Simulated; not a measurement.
## Molecular dynamics of CH₂ClNS

Input file:

```yaml
crystal:
  periodic: [false, false, false]
  atoms:
    - { symbol: "N", position_ang: [0.676951, 0.49383, -0.620593] }
    - { symbol: C, position_ang: [-0.218328, -0.219426, -0.127032] }
    - { symbol: S, position_ang: [-0.422888, -0.347365, 1.650747] }
    - { symbol: Cl, position_ang: [-1.281437, -1.16658, -1.183002] }
    - { symbol: H, position_ang: [0.611892, 0.472172, -1.684478] }
    - { symbol: H, position_ang: [-0.253573, 1.008083, 1.733281] }
basis:
  gaussian: { orbitals: def2-SVP }
hamiltonian:
  xc: pbe
  dispersion: d4
md:
  timestep: 0.5
  n_steps: 100
  ensemble: nvt_langevin
  temperature: 300.0
  initial_velocities: maxwell_boltzmann
  seed: 385330
  friction: 0.02
scf:
  lower_state_search: "off"
```

Command:

```bash
$ dft run input.yaml --threads 1 --pin off --max-ram 2048MiB --backend cpu --events-out ev --progress --plain --runs-dir out
```

It goes on from the last frame of an earlier run, with new velocities.

Output, in part (step lines, the closing report, with atoms numbered from 0):

```
md step     0: t =     0.00 fs  T =   250.0 K  F+E_penalty+E_count = -25895.04162809 eV  E_kin = 0.193890 eV  (18 SCF iters)
md step     1: t =     0.50 fs  T =   239.9 K  F+E_penalty+E_count = -25895.04183092 eV  E_kin = 0.186088 eV  (22 SCF iters)
md step     2: t =     1.00 fs  T =   255.5 K  F+E_penalty+E_count = -25895.04326208 eV  E_kin = 0.198134 eV  (22 SCF iters)
md step     3: t =     1.50 fs  T =   251.7 K  F+E_penalty+E_count = -25895.04431325 eV  E_kin = 0.195224 eV  (22 SCF iters)
md step     4: t =     2.00 fs  T =   272.4 K  F+E_penalty+E_count = -25895.04400608 eV  E_kin = 0.211232 eV  (22 SCF iters)
md step     5: t =     2.50 fs  T =   251.5 K  F+E_penalty+E_count = -25895.04092327 eV  E_kin = 0.195049 eV  (22 SCF iters)
md step     6: t =     3.00 fs  T =   226.2 K  F+E_penalty+E_count = -25895.03417436 eV  E_kin = 0.175419 eV  (22 SCF iters)
md step     7: t =     3.50 fs  T =   218.5 K  F+E_penalty+E_count = -25895.02649422 eV  E_kin = 0.169456 eV  (22 SCF iters)
[... lines left out ...]
Total energy: -25895.14148563 eV, -951.6288972397 hartree
Atom 0 at     0.746556     0.484914    -0.668629 Å, force    -0.592778    -0.013493     0.501321 eV/Å
Atom 1 at    -0.240193    -0.129507    -0.141346 Å, force     1.119571    -0.353473    -1.844493 eV/Å
Atom 2 at    -0.597725    -0.191633     1.548361 Å, force     0.891393     0.047290     1.046297 eV/Å
Atom 3 at    -1.285783    -1.275344    -1.090020 Å, force    -0.177482     0.366411     0.195959 eV/Å
Atom 4 at     0.867090     0.326597    -1.681697 Å, force    -0.150623    -0.122351     0.153880 eV/Å
Atom 5 at     0.758257     0.043314     1.863948 Å, force    -1.090081     0.075616    -0.052964 eV/Å
Dipole moment:     0.147693    -0.021318     0.041663 e Å
```

The steps, from the saved trajectory:

| time (fs) | T (K) | potential energy less start (eV) |
| --- | --- | --- |
| 0.0 | 250 | 0.000 |
| 1.5 | 252 | -0.003 |
| 3.0 | 226 | 0.007 |
| 4.5 | 189 | 0.019 |
| 6.0 | 177 | -0.008 |
| 7.5 | 214 | -0.041 |
| 9.0 | 246 | -0.054 |
| 10.5 | 246 | -0.040 |
| 12.0 | 204 | -0.016 |
| 13.5 | 223 | -0.012 |
| 15.0 | 246 | -0.023 |
| 16.5 | 291 | -0.044 |
| 18.0 | 329 | -0.070 |
| 19.5 | 330 | -0.063 |
| 21.0 | 304 | -0.024 |
| 22.5 | 303 | -0.023 |
| 24.0 | 328 | -0.049 |
| 25.5 | 344 | -0.094 |
| 27.0 | 454 | -0.159 |
| 28.5 | 505 | -0.188 |
| 30.0 | 495 | -0.148 |
| 31.5 | 506 | -0.113 |
| 33.0 | 474 | -0.099 |
| 34.5 | 404 | -0.088 |
| 36.0 | 472 | -0.116 |
| 37.5 | 576 | -0.165 |
| 39.0 | 508 | -0.177 |
| 40.5 | 430 | -0.159 |
| 42.0 | 399 | -0.116 |
| 43.5 | 355 | -0.085 |
| 45.0 | 336 | -0.104 |
| 46.5 | 421 | -0.135 |
| 48.0 | 342 | -0.130 |
| 49.5 | 341 | -0.111 |

The run went to its last step. The mean temperature of the second half is 44 % above the set value. A run of 0.05 ps of so small a system gives no equilibrium averages.

The same pairs are bonded in the first frame and the last. Pairs count as bonded within 1.25 times the sum of covalent radii (0.12 Å more for H–H).

Last frame:

```xyz
6
Properties=species:S:1:pos:R:3
N 0.747 0.485 -0.669
C -0.240 -0.130 -0.141
S -0.598 -0.192 1.548
Cl -1.286 -1.275 -1.090
H 0.867 0.327 -1.682
H 0.758 0.043 1.864
```

Run time: 97 s on 1 thread of Arm Neoverse V2 (shared host), peak memory 0.1 GiB.
